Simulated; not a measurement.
Born–Oppenheimer molecular dynamics of C3H7NS (12 atoms, charge 0, multiplicity 1). It goes on from the last frame of an earlier run, with new velocities.

Method: UKS B3LYP-D4/STO-3G.

```json
{
 "ensemble": "NVT, Langevin thermostat",
 "time step": "0.25 fs",
 "steps asked": "264",
 "set temperature": "400 K",
 "friction": "0.005 /fs",
 "seed": "222428"
}
```

First frame:

```xyz
12
Properties=species:S:1:pos:R:3
C -0.967 0.460 0.772
C 0.303 0.158 -0.129
N 1.327 0.582 0.825
C 0.260 -1.127 -1.035
S 0.140 0.561 -1.874
H -0.720 1.390 1.492
H -1.818 0.745 0.062
H -1.306 -0.349 1.291
H 2.047 1.248 0.497
H 0.744 1.180 1.446
H -0.918 -1.631 -0.956
H 1.142 -1.638 -1.260
```

Q: How far do the bonds stretch over the last three quarters of this one trajectory? (Pairs bonded in most of those frames.)

A: 
| bond | mean (Å) | spread (Å) | shortest | longest |
| --- | --- | --- | --- | --- |
| C1–C2 | 1.579 | 0.052 | 1.49 | 1.67 |
| C1–H6 | 1.114 | 0.059 | 1.02 | 1.21 |
| C1–H7 | 1.105 | 0.031 | 1.06 | 1.15 |
| C1–H8 | 1.115 | 0.062 | 1.01 | 1.21 |
| C2–N3 | 1.525 | 0.065 | 1.45 | 1.63 |
| C2–C4 | 1.528 | 0.035 | 1.46 | 1.59 |
| C2–S5 | 1.848 | 0.045 | 1.76 | 1.91 |
| N3–H9 | 1.066 | 0.038 | 1.00 | 1.13 |
| N3–H10 | 1.069 | 0.032 | 1.01 | 1.13 |
| C4–S5 | 1.826 | 0.055 | 1.73 | 1.93 |
| C4–H11 | 1.129 | 0.101 | 0.97 | 1.29 |
| C4–H12 | 1.114 | 0.062 | 1.01 | 1.22 |

Mean temperature of the second half: 884 K. The mean temperature of the second half is 121 % above the set value. A run of 0.066 ps of so small a system gives no equilibrium averages. Limits of this set-up: minimal basis.

Run time: 11 min on 1 CPU thread of a shared host.
